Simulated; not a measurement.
Input (PBE-QIDH/def2-TZVPD):

Input:
```yaml
crystal:
  periodic: [false, false, false]
  atoms:
    - {symbol: C, position_ang: [0.00329743, -0.68959053, 0.83425245]}
    - {symbol: C, position_ang: [-0.00671643, 0.63296015, 0.90078215]}
    - {symbol: C, position_ang: [0.00781639, -0.84964659, -0.66746692]}
    - {symbol: C, position_ang: [-0.00399140, 0.72131498, -0.62771037]}
    - {symbol: H, position_ang: [-0.01400541, 1.37887752, 1.67955288]}
    - {symbol: H, position_ang: [-0.87973595, -1.30934951, -1.10071269]}
    - {symbol: H, position_ang: [0.90403817, -1.29604212, -1.09676329]}
    - {symbol: H, position_ang: [0.89064925, 1.17483501, -1.05862435]}
    - {symbol: H, position_ang: [-0.90338201, 1.16145109, -1.06259646]}
basis:
  gaussian:
    orbitals: def2-TZVPD
hamiltonian:
  xc: {name: PBE-QIDH}
magnetization: {spin_polarized: true, initial_magnetization: 1}
correlation: {electrons: outside_noble_gas}
```

Output:

```
Functional definition: PBE-QIDH
integrals: 0.34 GiB planned
1314 factors; integrals over basis functions are off by at most 1.3e-3 eV
mean field: 1.36 GiB planned
mean field evaluation 1: about -4211.1645 eV, gradient 2.6e1 eV
mean field evaluation 2: about -4211.2155 eV, gradient 2.6e1 eV
mean field evaluation 4: about -4214.6320 eV, gradient 2.6e0 eV
mean field evaluation 8: about -4214.7094 eV, gradient 3.7e-1 eV
mean field evaluation 16: about -4214.7232 eV, gradient 5.3e-3 eV
mean field -4214.72322580 eV, -154.8882217063 hartree, gradient 8.6e-6 eV, S^2 0.796501; 0 other end points of the search recorded, 0 dependent functions left out
4 core orbitals not correlated
reference -4214.72323828 eV, -154.8882221649 hartree; 11, 10 occupied and 178, 179 virtual orbitals, 1314 factors
second order -18.81479939 eV of doubles, -0.00000000 eV of singles
Total energy: -4220.99483808 eV, -155.1186992065 hartree
```

It need not be the lowest isomer of its formula.
